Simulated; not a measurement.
Geometry (Å), basis def2-TZVPD:
```xyz
9

C      0.00228     1.20322     0.44486
C     -0.00324    -1.10658     0.32115
C      0.75430     0.05058    -0.25644
C     -0.75323     0.05431    -0.25880
H      0.00552     2.07513    -0.24950
H     -0.00521    -1.21291     1.41330
H     -0.00468    -2.04350    -0.23866
H      1.26715    -0.01709    -1.21288
H     -1.26341    -0.01083    -1.21684
```

Output of a run of the program:

```
WARN dft: RAYON_NUM_THREADS=4 ignored (pool sized by the plan → 4); use --threads N
Functional definition: B97M-V
integrals: 0.09 GiB planned
951 factors; their error is unknown
mean field: 0.94 GiB planned
mean field evaluation 1: about -4222.2240 eV, gradient 4.1e1 eV
mean field evaluation 2: about -4184.3546 eV, gradient 1.0e2 eV
mean field evaluation 4: about -4227.0002 eV, gradient 7.9e0 eV
mean field evaluation 8: about -4227.1666 eV, gradient 8.1e-2 eV
mean field evaluation 16: about -4227.1235 eV, gradient 4.3e-4 eV
mean field -4227.12348568 eV, -155.3439228515 hartree, gradient 8.8e-5 eV, S^2 0.000000; 0 other end points of the search recorded, 0 dependent functions left out
the calculation of the forces begins
reference -4227.12355396 eV, -155.3439253607 hartree; 15, 15 occupied and 178, 178 virtual orbitals, 951 factors
Total energy: -4227.12355396 eV, -155.3439253607 hartree
Atom 0 at     0.002277     1.203220     0.444863 Å, force    -0.000887    -0.557749    -0.313372 eV/Å
Atom 1 at    -0.003238    -1.106581     0.321149 Å, force     0.000953     0.294527    -0.143728 eV/Å
Atom 2 at     0.754297     0.050585    -0.256443 Å, force    -0.197759     0.074716     0.174563 eV/Å
Atom 3 at    -0.753230     0.054310    -0.258804 Å, force     0.197578     0.073739     0.175183 eV/Å
Atom 4 at     0.005519     2.075127    -0.249496 Å, force    -0.000074    -0.017733     0.019324 eV/Å
Atom 5 at    -0.005211    -1.212912     1.413297 Å, force     0.000105     0.017089    -0.040311 eV/Å
Atom 6 at    -0.004676    -2.043498    -0.238665 Å, force     0.000223     0.114744     0.038901 eV/Å
Atom 7 at     1.267151    -0.017087    -1.212880 Å, force    -0.023782     0.000393     0.044683 eV/Å
Atom 8 at    -1.263414    -0.010834    -1.216844 Å, force     0.023644     0.000276     0.044758 eV/Å
Dipole moment:    -0.000548    -0.638747    -0.657571 e Å
```

Question: Write an input that produces this run.

Answer: Several could match; the one computed here: 
Input:
```yaml
crystal:
  periodic: [false, false, false]
  atoms:
    - {symbol: C, position_ang: [0.00227663, 1.20322040, 0.44486336]}
    - {symbol: C, position_ang: [-0.00323775, -1.10658101, 0.32114868]}
    - {symbol: C, position_ang: [0.75429655, 0.05058455, -0.25644294]}
    - {symbol: C, position_ang: [-0.75323020, 0.05431008, -0.25880444]}
    - {symbol: H, position_ang: [0.00551906, 2.07512735, -0.24949554]}
    - {symbol: H, position_ang: [-0.00521134, -1.21291184, 1.41329693]}
    - {symbol: H, position_ang: [-0.00467620, -2.04349842, -0.23866461]}
    - {symbol: H, position_ang: [1.26715092, -0.01708750, -1.21288037]}
    - {symbol: H, position_ang: [-1.26341383, -0.01083375, -1.21684443]}
basis:
  gaussian:
    orbitals: def2-TZVPD
hamiltonian:
  xc: {name: B97M-V}
total_charge: -1
output: {forces: true}
```
